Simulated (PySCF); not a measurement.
**C3H4N2 (SMILES [H]/N=C1/C=NC1) at HF/STO-3G**

What is the vertical ionisation energy of C3H4N2 at HF/STO-3G? 

Program for the calculation: PySCF 2.14.0.

## (1) The molecule

C3H4N2 has 9 atoms, charge 0, and is taken as a singlet. SMILES: `[H]/N=C1/C=NC1`. Geometry: relaxed at GFN2-xTB.

Bond lengths: N1–C2 1.247 Å, C2–C3 1.469 Å, C3–N4 1.284 Å, C2–C5 1.537 Å, N4–C5 1.483 Å, N1–H6 1.018 Å, C3–H7 1.075 Å, C5–H8 1.089 Å, C5–H9 1.089 Å. Some angles: N1–C2–C3 134.8°, N1–C2–C5 141.0°, C3–C2–C5 84.1°, C2–C3–N4 96.7°, C3–N4–C5 93.2°, C2–C5–N4 86.0°, C2–N1–H6 116.2°, C2–C3–H7 135.2°, N4–C3–H7 128.2°, C2–C5–H8 116.3°.

## (2) A single-point energy at HF/STO-3G

job.py

```python
from pyscf import gto

mol = gto.Mole()
mol.atom = '''
N     -0.857425     3.054610    -1.292081
C     -0.068011     0.971622    -0.525873
C      2.297472    -0.452571    -0.818289
N      1.659879    -2.343317     0.561362
C     -0.875491    -1.283710     1.115600
H     -2.630140     3.550474    -0.731910
H      4.048738    -0.150403    -1.803498
H     -2.405943    -2.446005     0.378512
H     -1.169117    -0.900700     3.116196
'''
mol.verbose = 3
mol.spin = 0
mol.max_memory = 1860
mol.charge = 0
mol.basis = 'sto-3g'
mol.unit = 'bohr'
mol.build()

hf = mol.RHF()
hf.conv_tol = 1e-10
hf.kernel()
if not hf.converged:
    hf = hf.newton().run(hf.mo_coeff, hf.mo_occ)

energy = hf.e_tot
print('Final energy', energy)
```

Command:

```sh
$ OMP_NUM_THREADS=1 python job.py
```

Standard output:

```text
converged SCF energy = -221.908345437134
Final energy -221.90834543713447
```

Wall time 0.88 s (1 thread of Arm Neoverse V1, shared host); peak memory 0.12 GiB.

## (3) The doublet cation at the same level

mol.xyz

```xyz
9

N     -0.453730     1.616430    -0.683740
C     -0.035990     0.514160    -0.278280
C      1.215770    -0.239490    -0.433020
N      0.878370    -1.240030     0.297060
C     -0.463290    -0.679310     0.590350
H     -1.391810     1.878830    -0.387310
H      2.142500    -0.079590    -0.954370
H     -1.273170    -1.294370     0.200300
H     -0.618670    -0.476630     1.649020
```

calc.py

```python
from pyscf import gto

mol = gto.M(
    atom='mol.xyz',
    max_memory=1860,
    basis='sto-3g',
    spin=1,
    charge=1,
    verbose=3,
)

hf = mol.UHF()
hf.conv_tol = 1e-10
hf.kernel()
if not hf.converged:
    hf = hf.newton().run(hf.mo_coeff, hf.mo_occ)

e_tot = hf.e_tot
print('Final energy', e_tot)
```

Command:

```sh
$ OMP_NUM_THREADS=1 python calc.py
```

Standard output:

```text
converged SCF energy = -221.64414682465  <S^2> = 0.87620382  2S+1 = 2.122455
Final energy -221.64414682464994
```

Run time: 0.99 s. Hardware: 1 thread of Arm Neoverse V1, shared host; peak memory 0.12 GiB.

## (4) Outcome

At HF/STO-3G:

| quantity | value |
| --- | --- |
| singlet C3H4N2: total energy | -221.90835 Eh |
| singlet C3H4N2: dipole moment | 1.74 D |
| singlet C3H4N2: HOMO energy | -9.38 eV |
| singlet C3H4N2: LUMO energy | 5.96 eV |
| singlet C3H4N2: HOMO–LUMO gap | 15.34 eV |
| doublet cation: total energy | -221.64415 Eh |
| doublet cation: HOMO energy (highest over α and β) | -16.52 eV |
| doublet cation: LUMO energy (lowest over α and β) | -4.79 eV |
| doublet cation: ⟨S²⟩ | 0.876 |
| vertical ionisation energy (to the doublet cation) | 7.189 eV |

**Reading.** Removing an electron at fixed nuclei costs 7.19 eV (694 kJ/mol). −ε(HOMO) before ionisation, 9.38 eV, is 2.19 eV above this ionisation energy. In a minimal basis such a difference can be off by several eV, whatever the method. Mulliken charges (singlet C3H4N2) run from -0.31 on N1 to +0.17 on H6; they depend strongly on the basis. ⟨S²⟩ (doublet cation) is 0.88 where a pure doublet has 0.75: the reference is spin-contaminated.
